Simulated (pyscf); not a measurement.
One four-centre exchange on the singlet surface with elements of a group swapped. ωB97M-D3(BJ)/def2-TZVP, kcal/mol, from the separated reactants. PySCF, gas phase, ωB97X-D3(BJ)/def2-SVP geometries.

```csv
step,barrier,reaction energy,imaginary mode (i cm⁻¹)
H₃C–Hf(Cl)(Cl)–Cl + HCl → CH₄ + Cl–Hf(Cl)(Cl)–Cl,___,___,339
H₃C–Zr(Cl)(Cl)–Cl + HCl -> CH₄ + Cl–Zr(Cl)(Cl)–Cl,4.3,-47.3,295
```

**Question.** What belongs in the gaps?

**Answer.** 
- H₃C–Hf(Cl)(Cl)–Cl + HCl → CH₄ + Cl–Hf(Cl)(Cl)–Cl, barrier: 4.5
- H₃C–Hf(Cl)(Cl)–Cl + HCl → CH₄ + Cl–Hf(Cl)(Cl)–Cl, reaction energy: -47.5

Row 1: On the reactant side the descent ends in an adduct with a Cl–Hf contact, 3.6 kcal/mol under the saddle at ωB97X-D3(BJ)/def2-TZVP. Row 2: On the reactant side the descent ends in an adduct with a Cl–Zr contact (not fully relaxed), 6.3 kcal/mol under the saddle at ωB97X-D3(BJ)/def2-TZVP. Each row is the saddle that its search found. Elements past Kr carry the def2 core potentials, without spin-orbit coupling.
